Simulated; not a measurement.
Starting geometry of a relaxation: Ammonia (intended: SMILES N), every atom displaced at random, sigma 0.10 A.

```xyz
4

N      0.0226     0.0583     0.2727
H     -0.5124    -0.7441     0.0067
H     -0.3583     0.7889    -0.1282
H      0.8481    -0.1032    -0.1511
```
Charge 0, spin multiplicity 1.

The numbers are results of Hartree-Fock/6-31G*, restricted, not measurements.

After 5 energy evaluations the energy has fallen by 33.81 kJ/mol and the intended bonds are there. The end point (C3v): minimum.

Final geometry:
Distances (Å): N1–H2 1.003, N1–H3 1.003, N1–H4 1.003; angles (°): H2–N1–H3 107.2, H2–N1–H4 107.2, H3–N1–H4 107.2.

Bonds are judged by distance (1.2 times the sum of covalent radii, 1.32 for bridging hydrogen, 1.5 where pieces are held stiffly; atoms across a flat four-ring of two O, N, S or halogen bridges, and doubly bridged s-block atoms, are not joined).
